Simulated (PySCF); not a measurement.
Molecule: SMILES c1ccsc1, C₄H₄S.

Molfile (atoms numbered from 1):
```
C4H4S
     RDKit          3D

  9  9  0  0  0  0  0  0  0  0999 V2000
    0.8549    0.4840    0.1859 C   0  0  0  0  0  0  0  0  0  0  0  0
   -0.5289    0.8193    0.2196 C   0  0  0  0  0  0  0  0  0  0  0  0
   -1.3309   -0.2333   -0.1361 C   0  0  0  0  0  0  0  0  0  0  0  0
   -0.4080   -1.6313   -0.5115 S   0  0  0  0  0  0  0  0  0  0  0  0
    1.0686   -0.8150   -0.1947 C   0  0  0  0  0  0  0  0  0  0  0  0
    1.6602    1.1753    0.4378 H   0  0  0  0  0  0  0  0  0  0  0  0
   -0.9160    1.7997    0.5006 H   0  0  0  0  0  0  0  0  0  0  0  0
   -2.4181   -0.2616   -0.1966 H   0  0  0  0  0  0  0  0  0  0  0  0
    2.0181   -1.3371   -0.3051 H   0  0  0  0  0  0  0  0  0  0  0  0
  1  2  1  0
  2  3  2  0
  3  4  1  0
  4  5  1  0
  5  1  2  0
  1  6  1  0
  2  7  1  0
  3  8  1  0
  5  9  1  0
M  END
```

Spin–spin couplings on one PBE0-D3(BJ)/def2-SVP geometry, PySCF 2.14.0 with density-fitted response routines, gas phase, non-relativistic, equivalent pairs averaged; isotopes 13C, 1H, 33S; basis pcJ-1.

**Question.** How do the couplings (Hz) change with the functional? Times are CPU seconds on shared hosts with different chips, so compare them loosely.

**Answer.** 
```
functional  functions  1J(C3,H8)  1J(C1,H6)  1J(C1,C5)  1J(C1,C2)  1J(C3,S4)  2J(S4,H8)  2J(C3,H7)  core-s
       LDA        179      157.5      139.2       52.9       44.4      -22.6       11.5       10.4      14
       PBE        179      183.0      163.2       64.6       55.4      -21.1       12.2        9.8      23
       KT2        179      198.8      175.5       53.5       46.3      -19.2       13.4       11.5      22
     B3LYP        179      197.9      176.8       72.8       63.0      -19.1       12.4        8.5      18
      PBE0        179      188.4      168.3       70.7       60.9      -18.4       11.5        7.1      24
     B97-2        179      180.8      161.2       69.4       60.0      -15.5       11.2        7.4      23
 BHandHLYP        179      211.7      189.3       86.3       74.7      -15.2       11.8        4.1      24
 CAM-B3LYP        179      194.9      174.1       72.6       62.6      -18.9       12.1        7.7      32
``` Left out for a near triplet instability: HF/pcJ-1.

Hardware used for the timed runs behind this: one thread of AMD EPYC 7R43 (where recorded). Some machines were shared with other jobs.
